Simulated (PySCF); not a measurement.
## Electronic absorption of fumaronitrile

Compound: fumaronitrile, C₄H₂N₂.
Structure used (PBE0-D3(BJ)/def2-SVP), in Å, numbered top down from 1:
```
atom  x, y, z in Å
N1    -2.9278    0.1177    0.5488
C2    -1.8103   -0.1370    0.3741
C3    -0.4433   -0.4724    0.1604
C4     0.4775    0.4492   -0.1815
C5     1.8449    0.1156   -0.3951
N6     2.9634   -0.1355   -0.5695
H7    -0.1671   -1.5239    0.2866
H8     0.2008    1.5006   -0.3075
```

Theory: TDDFT B3LYP/def2-SVPD, vertical, gas phase, core orbitals frozen in the response (PySCF 2.14.0, density-fitted response routines).

```json
{"state": "S1", "λ (nm)": "232.2", "E (eV)": "5.34", "f": "0.500", "symmetry": "Bu", "main configurations (H = HOMO, L = LUMO)": "H→L (93%)"}
{"state": "S2", "λ (nm)": "230.6", "E (eV)": "5.38", "f": "0.0000", "symmetry": "–", "main configurations (H = HOMO, L = LUMO)": "H-1→L (99%)"}
{"state": "S3", "λ (nm)": "222.3", "E (eV)": "5.58", "f": "0.0001", "symmetry": "–", "main configurations (H = HOMO, L = LUMO)": "H-2→L (98%)"}
{"state": "S4", "λ (nm)": "194.7", "E (eV)": "6.37", "f": "0.0000", "symmetry": "–", "main configurations (H = HOMO, L = LUMO)": "H-3→L (80%), H-4→L (19%)"}
{"state": "S5", "λ (nm)": "190.1", "E (eV)": "6.52", "f": "0.011", "symmetry": "Au", "main configurations (H = HOMO, L = LUMO)": "H-5→L (98%)"}
{"state": "S6", "λ (nm)": "188.4", "E (eV)": "6.58", "f": "0.0000", "symmetry": "–", "main configurations (H = HOMO, L = LUMO)": "H-4→L (72%), H-3→L (17%)"}
{"state": "S7", "λ (nm)": "183.4", "E (eV)": "6.76", "f": "0.0003", "symmetry": "–", "main configurations (H = HOMO, L = LUMO)": "H→L+1 (94%)"}
{"state": "S8", "λ (nm)": "177.8", "E (eV)": "6.97", "f": "0.0000", "symmetry": "–", "main configurations (H = HOMO, L = LUMO)": "H→L+2 (94%)"}
{"state": "S9", "λ (nm)": "157.6", "E (eV)": "7.87", "f": "0.139", "symmetry": "Bu", "main configurations (H = HOMO, L = LUMO)": "H-6→L (87%)"}
{"state": "S10", "λ (nm)": "153.7", "E (eV)": "8.07", "f": "0.0006", "symmetry": "–", "main configurations (H = HOMO, L = LUMO)": "H→L+3 (91%)"}
```

Triplets (Tamm–Dancoff): T1 3.08 eV, H→L (96%); T2 5.11 eV, H-1→L (95%); T3 5.29 eV, H-2→L (94%); T4 5.37 eV, H-4→L (69%), H-3→L (17%).

The lowest singlet comes at 232 nm (515 kJ/mol) in the ultraviolet; it is strong; its leading configuration is HOMO→LUMO (93%). The lowest level is also the most intense of those listed (f = 0.500). Löwdin shares by element: HOMO carbon 38% or more, nitrogen 36% (atoms not listed hold the other 25%); LUMO carbon 50% or more, nitrogen 26% (atoms not listed hold the other 25%). The listed states span 2.73 eV, and the widest gap between neighbours is 0.89 eV (S8 to S9). Of the 10 states listed, 3 reach f = 0.01 and 6 stay under 0.0005. The oscillator strengths of these states sum to 0.651; summed over the whole spectrum of an exact calculation they would give the number of electrons, 40 (Thomas–Reiche–Kuhn). All these states lie below the vertical ionisation energy of 10.99 eV (ΔSCF). Symmetry labels in C2h follow from the direction of the transition dipole and are given only for states with f of 0.002 or more. Singlets were solved by full linear response, triplets in the Tamm–Dancoff approximation.

Cost: the TDDFT B3LYP/def2-SVPD run behind this (8 atoms in its input) took 35 s on one thread of Intel Xeon Platinum 8259CL, with a peak memory of 0.57 GiB. The host was shared with other jobs, which can slow a run.
